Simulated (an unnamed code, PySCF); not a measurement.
The pair A = HCl (SMILES Cl) (first 2 atoms), B = H2S (SMILES S); geometry from B3LYP-D3(BJ)/def2-TZVP.
(charge 0, multiplicity 1):
```xyz
5

Cl    -0.2347     0.3158    -0.7019
H     -0.5117     0.4862     0.5567
S     -0.9040     0.6145     2.9085
H      0.3900     0.3799     3.1828
H     -1.2186    -0.6900     2.9716
```

Frozen-core correlation. CBS(a, b) extrapolates the correlation energy as X⁻³ and adds the Hartree–Fock energy of set b. MP2 and its Hartree–Fock in aug-cc-pV(Q+d)Z are density fitted.

The values were computed with the unnamed code (Gaussian orbitals); PySCF for the dispersion terms. Each number belongs to the level named beside it.

The monomers are drawn apart, rigid, along the line of their centres of mass. Counterpoise-corrected interaction energies (kcal/mol):

```
level                                                                 R = 4.604 Å  R = 5.560 Å
--------------------------------------------------------------------  -----------  -----------
PBE/def2-TZVPPD                                                           -1.8355      -0.6623
PBE-D3(BJ)/def2-TZVPPD                                                    -2.1966      -0.7878
wB97M-V/def2-TZVPPD                                                       -1.7811      -0.6897
MP2/CBS(aug-cc-pV(T+d)Z, aug-cc-pV(Q+d)Z) + ΔCCSD(T)/aug-cc-pV(T+d)Z      -1.8187      -0.6884
```

Q: R is the distance of the centres of mass. Find the local exponent m of E ∝ R⁻ᵐ between the two points.

A: 
m = ln(E₁/E₂)/ln(R₂/R₁): PBE/def2-TZVPPD 5.4; PBE-D3(BJ)/def2-TZVPPD 5.4; wB97M-V/def2-TZVPPD 5.0; MP2/CBS(aug-cc-pV(T+d)Z, aug-cc-pV(Q+d)Z) + ΔCCSD(T)/aug-cc-pV(T+d)Z 5.2. For scale, two fixed dipoles give m = 3, dipole and quadrupole 4, quadrupoles 5, and dispersion or dipole-induced dipole 6 at long range; at these distances several terms mix, and what is left of overlap and damping shifts m, so it need not match one of them.

The unnamed code is a program for electronic structure.
